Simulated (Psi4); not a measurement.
# B3LYP/cc-pVDZ run of CH7AlSi (SMILES [CH3][AlH][SiH3]), part 2 of 2

Psi4 1.11.

### Step 3. The triplet: a single-point energy at UB3LYP/cc-pVDZ

Contents of ch7alsi.xyz:

```xyz
10
CH7AlSi
C     -1.428400     0.967200    -0.792400
Al     0.409100     0.309500    -0.720900
Si     1.161700    -1.107300     1.145400
H     -1.909200     0.659300    -1.727500
H     -2.050600     0.624100     0.036600
H     -1.438000     2.063000    -0.790400
H      1.416900     0.709200    -1.887700
H      0.334900    -2.347600     1.241000
H      1.000200    -0.395000     2.448500
H      2.586600    -1.533600     1.050400
```

Contents of job.py:

```python
import psi4

psi4.set_memory('2200 MB')
psi4.set_num_threads(1)
psi4.set_output_file('output.dat', False)

with open('ch7alsi.xyz') as f:
    atoms = ''.join(f.readlines()[2:])
geom = psi4.geometry('0 3\n' + atoms + 'symmetry c1\nno_reorient\nno_com')

psi4.set_options({
    'reference': 'uks',
    'puream': True,
    'e_convergence': 1e-09,
    'd_convergence': 1e-08,
    'scf_type': 'pk',
    'dft_radial_points': 99,
    'dft_spherical_points': 590,
    'maxiter': 100,
})

e, wfn = psi4.energy('b3lyp/cc-pVDZ', return_wfn=True)
print(f'total energy {e:.8f} hartree = {e * 27.211386:.5f} eV')
```

Started as:

```bash
$ python job.py
```

output.dat:

```text
Psi4 1.11 release

   => Loading Basis Set <=

    Name: CC-PVDZ
    Role: ORBITAL
    Keyword: BASIS

         ---------------------------------------------------------
                                   SCF
                              UKS Reference
                        1 Threads,   2098 MiB Core
         ---------------------------------------------------------

  ==> Geometry <==

    Molecular point group: c1
    Full point group: C1

    Geometry (in Angstrom), charge = 0, multiplicity = 3:

       Center              X                  Y                   Z               Mass
    ------------   -----------------  -----------------  -----------------  -----------------
         C           -1.428400000000     0.967200000000    -0.792400000000    12.000000000000
         AL           0.409100000000     0.309500000000    -0.720900000000    26.981538530000
         SI           1.161700000000    -1.107300000000     1.145400000000    27.976926534650
         H           -1.909200000000     0.659300000000    -1.727500000000     1.007825032230
         H           -2.050600000000     0.624100000000     0.036600000000     1.007825032230
         H           -1.438000000000     2.063000000000    -0.790400000000     1.007825032230
         H            1.416900000000     0.709200000000    -1.887700000000     1.007825032230
         H            0.334900000000    -2.347600000000     1.241000000000     1.007825032230
         H            1.000200000000    -0.395000000000     2.448500000000     1.007825032230
         H            2.586600000000    -1.533600000000     1.050400000000     1.007825032230

  Running in c1 symmetry.

  Rotational constants: A =      0.47798  B =      0.08788  C =      0.07725 [cm^-1]
  Rotational constants: A =  14329.48989  B =   2634.70435  C =   2315.80141 [MHz]
  Nuclear repulsion =  127.815678252016312

  Charge       = 0
  Multiplicity = 3
  Electrons    = 40
  Nalpha       = 21
  Nbeta        = 19

  ==> Algorithm <==

  SCF Algorithm Type is PK.
  DIIS enabled.
  MOM disabled.
  Fractional occupation disabled.
  Guess Type is SAD.
  Energy threshold   = 1.00e-09
  Density threshold  = 1.00e-08
  Integral threshold = 1.00e-12

  ==> Primary Basis <==

  Basis Set: CC-PVDZ
    Blend: CC-PVDZ
    Number of shells: 43
    Number of basis functions: 85
    Number of Cartesian functions: 88
    Spherical Harmonics?: true
    Max angular momentum: 2

  ==> DFT Potential <==

   => LibXC <=

    Version 7.1.2

   => Composite Functional: B3LYP <=

    B3LYP Hyb-GGA Exchange-Correlation Functional

    Deriv               =              1
    GGA                 =           TRUE
    Meta                =          FALSE

    Exchange Hybrid     =           TRUE
    MP2 Hybrid          =          FALSE

   => Exchange Functionals <=

    0.0800   Slater exchange
    0.7200         Becke 88

   => Exact (HF) Exchange <=

    0.2000               HF

   => Correlation Functionals <=

    0.1900   Vosko, Wilk & Nusair (VWN5_RPA)
    0.8100   Lee, Yang & Parr

   => LibXC Density Thresholds  <==

    XC_HYB_GGA_XC_B3LYP:  1.00E-15

   => Molecular Quadrature <=

    Radial Scheme          =       TREUTLER
    Pruning Scheme         =           NONE
    Nuclear Scheme         =       TREUTLER

    Blocking Scheme        =         OCTREE
    BS radius alpha        =              1
    Pruning alpha          =              1
    Radial Points          =             99
    Spherical Points       =            590
    Total Points           =         555281
    Total Blocks           =           3932
    Max Points             =            256
    Max Functions          =             85
    Weights Tolerance      =       1.00E-15

  ==> Integral Setup <==

  Using in-core PK algorithm.
   Calculation information:
      Number of atoms:                  10
      Number of AO shells:              43
      Number of primitives:            157
      Number of atomic orbitals:        88
      Number of basis functions:        85

      Integral cutoff                 1.00e-12
      Number of threads:                 1

  Performing in-core PK
  Using 13362680 doubles for integral storage.
  We computed 414885 shell quartets total.
  Whereas there are 447931 unique shell quartets.

  ==> DiskJK: Disk-Based J/K Matrices <==

    J tasked:                  Yes
    K tasked:                  Yes
    wK tasked:                  No
    Memory [MiB]:              443
    Schwarz Cutoff:          1E-12

  Cached 100.0% of DFT collocation blocks in 1.103 [GiB].

  Minimum eigenvalue in the overlap matrix is 9.6436648562E-03.
  Reciprocal condition number of the overlap matrix is 1.8676272814E-03.
    Using symmetric orthogonalization.

  ==> Pre-Iterations <==

  SCF Guess: Superposition of Atomic Densities via on-the-fly atomic UHF (no occupation information).

   -------------------------
    Irrep   Nso     Nmo
   -------------------------
     A         85      85
   -------------------------
    Total      85      85
   -------------------------

  ==> Iterations <==

                        Total Energy        Delta E     RMS |[F,P]|

   @UKS iter SAD:  -573.53713504407756   -5.73537e+02   0.00000e+00
   @UKS iter   1:  -573.82145897273449   -2.84324e-01   8.56530e-03 DIIS/ADIIS
   @UKS iter   2:  -573.29173304454355    5.29726e-01   1.18443e-02 DIIS/ADIIS
   @UKS iter   3:  -574.08630058753533   -7.94568e-01   2.15327e-03 DIIS/ADIIS
   @UKS iter   4:  -574.11931602472396   -3.30154e-02   6.72032e-04 DIIS/ADIIS
   @UKS iter   5:  -574.12220712466353   -2.89110e-03   2.89507e-04 DIIS/ADIIS
   @UKS iter   6:  -574.12282528574781   -6.18161e-04   5.75098e-05 DIIS
   @UKS iter   7:  -574.12287840033707   -5.31146e-05   3.54535e-05 DIIS
   @UKS iter   8:  -574.12289625642632   -1.78561e-05   1.86592e-05 DIIS
   @UKS iter   9:  -574.12290215084397   -5.89442e-06   8.25337e-06 DIIS
   @UKS iter  10:  -574.12290322846809   -1.07762e-06   3.17923e-06 DIIS
   @UKS iter  11:  -574.12290336270530   -1.34237e-07   9.80322e-07 DIIS
   @UKS iter  12:  -574.12290337239233   -9.68703e-09   2.94058e-07 DIIS
   @UKS iter  13:  -574.12290337346940   -1.07707e-09   6.92230e-08 DIIS
   @UKS iter  14:  -574.12290337353852   -6.91216e-11   1.83594e-08 DIIS
   @UKS iter  15:  -574.12290337354284   -4.32010e-12   9.58553e-09 DIIS
  Energy and wave function converged.

  ==> Post-Iterations <==

   Electrons on quadrature grid:
      Nalpha   =   20.9999991937 ; deviation = -8.063e-07
      Nbeta    =   18.9999998101 ; deviation = -1.899e-07
      Ntotal   =   39.9999990038 ; deviation = -9.962e-07

   @Spin Contamination Metric:   2.456199107E-03
   @S^2 Expected:                2.000000000E+00
   @S^2 Observed:                2.002456199E+00
   @S   Expected:                1.000000000E+00
   @S   Observed:                1.000000000E+00

    Orbital Energies [Eh]
    ---------------------

    Alpha Occupied:

       1A    -66.186580     2A    -56.039731     3A    -10.175743
       4A     -5.332163     5A     -4.127641     6A     -3.695055
       7A     -3.688822     8A     -3.688325     9A     -2.683322
      10A     -2.682058    11A     -2.676824    12A     -0.690192
      13A     -0.579275    14A     -0.412206    15A     -0.405073
      16A     -0.400212    17A     -0.379815    18A     -0.378175
      19A     -0.309471    20A     -0.297684    21A     -0.129955

    Alpha Virtual:

      22A     -0.010539    23A     -0.003859    24A      0.033795
      25A      0.046642    26A      0.055748    27A      0.110492
      28A      0.122085    29A      0.124007    30A      0.125834
      31A      0.168949    32A      0.195366    33A      0.208433
      34A      0.229935    35A      0.237833    36A      0.250681
      37A      0.269490    38A      0.283665    39A      0.300377
      40A      0.356503    41A      0.390111    42A      0.423395
      43A      0.436385    44A      0.446653    45A      0.451271
      46A      0.459058    47A      0.492073    48A      0.538003
      49A      0.549212    50A      0.565677    51A      0.634645
      52A      0.651375    53A      0.660751    54A      0.725762
      55A      0.770727    56A      0.824262    57A      0.847409
      58A      0.858225    59A      1.067804    60A      1.101151
      61A      1.126798    62A      1.208645    63A      1.332121
      64A      1.351582    65A      1.421958    66A      1.425526
      67A      1.490749    68A      1.509078    69A      1.540103
      70A      1.592446    71A      1.625876    72A      1.638413
      73A      1.671188    74A      1.695869    75A      1.741084
      76A      1.814594    77A      1.845777    78A      1.938482
      79A      1.954218    80A      1.971231    81A      2.105396
      82A      2.119315    83A      2.419009    84A      2.439424
      85A      2.448072

    Beta Occupied:

       1A    -66.184592     2A    -56.037172     3A    -10.174003
       4A     -5.329765     5A     -4.124494     6A     -3.688270
       7A     -3.687539     8A     -3.686966     9A     -2.678598
      10A     -2.675342    11A     -2.675061    12A     -0.683389
      13A     -0.555336    14A     -0.402107    15A     -0.394851
      16A     -0.376232    17A     -0.371149    18A     -0.364376
      19A     -0.281968

    Beta Virtual:

      20A     -0.214180    21A     -0.042245    22A      0.005724
      23A      0.024584    24A      0.053863    25A      0.055333
      26A      0.064439    27A      0.117202    28A      0.126475
      29A      0.127941    30A      0.132683    31A      0.198296
      32A      0.205775    33A      0.236971    34A      0.245946
      35A      0.251013    36A      0.262375    37A      0.284444
      38A      0.305836    39A      0.307517    40A      0.371909
      41A      0.405485    42A      0.440177    43A      0.444246
      44A      0.454498    45A      0.468046    46A      0.469735
      47A      0.506875    48A      0.546289    49A      0.564366
      50A      0.572115    51A      0.648790    52A      0.654564
      53A      0.664162    54A      0.730675    55A      0.788898
      56A      0.837302    57A      0.862516    58A      0.868007
      59A      1.075381    60A      1.108097    61A      1.130901
      62A      1.216770    63A      1.344832    64A      1.360611
      65A      1.424078    66A      1.439804    67A      1.499973
      68A      1.518868    69A      1.547861    70A      1.601801
      71A      1.636068    72A      1.642474    73A      1.673849
      74A      1.702437    75A      1.746889    76A      1.824523
      77A      1.855998    78A      1.950333    79A      1.961913
      80A      1.975605    81A      2.107883    82A      2.123156
      83A      2.422727    84A      2.443206    85A      2.449787

    Final Occupation by Irrep:
              A
    DOCC [    19 ]
    SOCC [     2 ]
    NA   [    21 ]
    NB   [    19 ]

  @UKS Final Energy:  -574.12290337354284

   => Energetics <=

    Nuclear Repulsion Energy =            127.8156782520163119
    One-Electron Energy =               -1047.1665659236800821
    Two-Electron Energy =                 383.5849128478082548
    DFT Exchange-Correlation Energy =     -38.3569285496873391
    Empirical Dispersion Energy =           0.0000000000000000
    VV10 Nonlocal Energy =                  0.0000000000000000
    Total Energy =                       -574.1229033735428402

  UHF NO Occupations:
  HONO-2 :   19  A 1.9993241
  HONO-1 :   20  A 1.0000000
  HONO-0 :   21  A 1.0000000
  LUNO+0 :   22  A 0.0006759
  LUNO+1 :   23  A 0.0002129
  LUNO+2 :   24  A 0.0001410
  LUNO+3 :   25  A 0.0001112

Computation Completed

Properties will be evaluated at   0.000000,   0.000000,   0.000000 [a0]

Properties computed using the SCF density matrix

 Multipole Moments:

 ------------------------------------------------------------------------------------
     Multipole            Electronic (a.u.)      Nuclear  (a.u.)        Total (a.u.)
 ------------------------------------------------------------------------------------

 L = 1.  Multiply by 2.5417464519 to convert [e a0] to [Debye]
 Dipole X            :        -24.6924166           24.4766776           -0.2157390
 Dipole Y            :         10.8526696          -11.1420142           -0.2893446
 Dipole Z            :         -3.7225496            4.3093315            0.5867819
 Magnitude           :                                                    0.6888952

 ------------------------------------------------------------------------------------

	total time  =         25 seconds =       0.42 minutes
```

The script printed:

```text
total energy -574.12290337 hartree = -15622.67994 eV
```

It took 26 s on 1 thread of Intel Xeon 6975P-C (Granite Rapids), shared host; peak memory 1.6 GiB.

### Step 4. Summary of results

The summary covers parts 1 to 2.

At B3LYP/cc-pVDZ:

| quantity | value |
| --- | --- |
| singlet: total energy | -574.26115 Eh |
| singlet: dipole moment | 1.12 D |
| singlet: HOMO energy | -7.08 eV |
| singlet: LUMO energy | -1.86 eV |
| singlet: HOMO–LUMO gap | 5.23 eV |
| singlet: largest force on an atom | 0.348 eV/Å |
| triplet: total energy | -574.12290 Eh |
| triplet: dipole moment | 1.75 D |
| triplet: HOMO energy (highest over α and β) | -3.54 eV |
| triplet: ⟨S²⟩ | 2.002 |
| vertical energy of the triplet above the singlet | 3.762 eV |

At this shape the triplet lies 3.76 eV (87 kcal/mol) above the singlet. The largest force (singlet) is 0.35 eV/Å: the shape isn't a stationary point for this species at this level. With no_com the log's rotational constants are taken about the origin, not the centre of mass, so they aren't the molecule's.
